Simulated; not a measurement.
The multiplicity was assumed; other spin states weren't computed.

B3LYP has the VWN-RPA correlation part, as in Gaussian. 

Cartesian coordinates (Å):
```xyz
25

Ni    -0.0001    -0.0001    -0.0001
N      2.1796    -0.0439     0.0441
H      2.6255     0.8446     0.3241
H      2.5635    -0.7373     0.7062
H      2.6342    -0.2795    -0.8528
N      0.0497     2.1795    -0.0382
H      0.3315     2.6224     0.8512
H      0.7123     2.5635    -0.7311
H     -0.8462     2.6370    -0.2721
N     -0.0386     0.0437     2.1796
H      0.8523     0.3189     2.6237
H     -0.7277     0.7093     2.5653
H     -0.2780    -0.8522     2.6344
N     -2.1803    -0.0210     0.0219
H     -2.6273     0.8807     0.2537
H     -2.6204    -0.2955    -0.8713
H     -2.5783    -0.6794     0.7109
N      0.0165    -2.1803    -0.0272
H      0.2446    -2.6306     0.8739
H     -0.8769    -2.6173    -0.3056
H      0.7065    -2.5780    -0.6847
N     -0.0269     0.0219    -2.1803
H      0.8754     0.2463    -2.6301
H     -0.3100    -0.8690    -2.6194
H     -0.6807     0.7163    -2.5765
```
Charge +2, spin multiplicity 3.

Task: Predict the charge on the central atom (Mulliken), highest occupied spin orbital and total energy from B3LYP-D3(BJ)/def2-TZVP // PBE-D3(BJ)/def2-SVP.

Result: 
```
Property                                      Result
-------------------------------------  -------------
charge on the central atom (Mulliken)         0.67 e
highest occupied spin orbital              -14.78 eV
total energy                           -1847.5452 Ha
```
